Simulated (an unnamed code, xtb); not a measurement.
Isomers of C4H6OS in order of energy

6 gas-phase structures of C4H6OS, from a drawn sample of its isomers (lower ones may exist). Each was relaxed with GFN2-xTB; where two conformers were screened, the lower at r2SCAN-D4/def2-SVP is listed:

A. `C[C@@H]1SCC1=O`, a singlet
B. `S=C1CCCO1`, a singlet
C. `C[C@]1(C=O)CS1`, a singlet
D. `CC(=O)CC=S`, a singlet
E. `CC(=O)[C@@H]1CS1`, a singlet
F. `O=C[C@@H]1CCS1`, a singlet

Task: Make a reasoned guess at their ranking by r2SCAN-D4/def2-SVP single-point energy.

Result: Calculated order at r2SCAN-D4/def2-SVP: B (0.0), E (9.4), A (9.5), C (10.2), D (12.8), F (18.7) kcal/mol. Less than 1 kcal/mol parts E and A; A and C, so the order within those pairs means little.

Energies above the lowest of each column, in kcal/mol; the last columns are at B3LYP-D3(BJ)/def2-SVP geometries (a dash: not run or not comparable):

```json
{"structure": "B", "GFN2-xTB": "0.0", "HF/STO-3G": "0.0", "r2SCAN-D4/def2-SVP": "0.0", "B3LYP-D3(BJ)/def2-SVP": "0.0", "CCSD(T)/def2-SVP + ΔMP2/def2-TZVPP": "0.0"}
{"structure": "E", "GFN2-xTB": "20.9", "HF/STO-3G": "28.3", "r2SCAN-D4/def2-SVP": "9.4", "B3LYP-D3(BJ)/def2-SVP": "8.7", "CCSD(T)/def2-SVP + ΔMP2/def2-TZVPP": "6.6"}
{"structure": "A", "GFN2-xTB": "16.1", "HF/STO-3G": "9.1", "r2SCAN-D4/def2-SVP": "9.5", "B3LYP-D3(BJ)/def2-SVP": "7.6", "CCSD(T)/def2-SVP + ΔMP2/def2-TZVPP": "5.8"}
{"structure": "C", "GFN2-xTB": "24.4", "HF/STO-3G": "32.3", "r2SCAN-D4/def2-SVP": "10.2", "B3LYP-D3(BJ)/def2-SVP": "9.6", "CCSD(T)/def2-SVP + ΔMP2/def2-TZVPP": "7.4"}
{"structure": "D", "GFN2-xTB": "26.7", "HF/STO-3G": "43.9", "r2SCAN-D4/def2-SVP": "12.8", "B3LYP-D3(BJ)/def2-SVP": "9.6", "CCSD(T)/def2-SVP + ΔMP2/def2-TZVPP": "9.3"}
{"structure": "F", "GFN2-xTB": "25.9", "HF/STO-3G": "20.7", "r2SCAN-D4/def2-SVP": "18.7", "B3LYP-D3(BJ)/def2-SVP": "15.8", "CCSD(T)/def2-SVP + ΔMP2/def2-TZVPP": "–"}
```

Every level run on B puts it lowest or level with the lowest. CCSD(T)/def2-SVP + ΔMP2/def2-TZVPP orders those it was run on as B (0.0), A (5.8), E (6.6), C (7.4), D (9.3) kcal/mol. Less than 1 kcal/mol parts A and E; E and C, so the order within those pairs means little. Flexible structures stand in one conformer each, not always the lowest. Frequencies (GFN2-xTB) were run for A, B, C, D, E alone. ΔMP2 is the change of the MP2 energy from the smaller to the larger basis.

Over these structures GFN2-xTB departs from r2SCAN-D4/def2-SVP by 4.3 kcal/mol on average once a common shift is removed. The r2SCAN-D4/def2-SVP energy: about 2.5 s on a shared host (unnamed code).

Hardware used for the timed runs behind this: 2 threads of Intel Xeon Platinum 8259CL (Skylake/Cascade Lake). The machines were shared with other jobs. The unnamed code was a development build.
